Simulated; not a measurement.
**Cohesive energy of cubic perovskite KTaO3 at several levels of theory**

No measured value is used here.

| level (code) | value (eV/atom) | cell (Å³/atom) |
|---|---|---|
| LDA | 7.43 | 12.35 |
| PBE | 6.33 | 13.04 |
| r²SCAN | 6.39 | 12.71 |
| PBE0 | (withheld) | 12.66 |

### Question
What belongs in the gaps?

### Answer

- PBE0, value (eV/atom): 6.06

Density-functional levels without +SOC have no spin–orbit coupling, which shifts binding energies of heavy elements. LDA, PBE, r²SCAN, PBE0: the relaxation could not lower the start's symmetry, so the cell can be a saddle point above a distorted one. PBE0: the free atom's electronic state is in doubt. Each level is taken at its own relaxed cell. Cutoffs and k meshes differ between the levels. The program's density-functional and Hartree–Fock values are scalar-relativistic unless marked +SOC, with PAW data made under PBE.
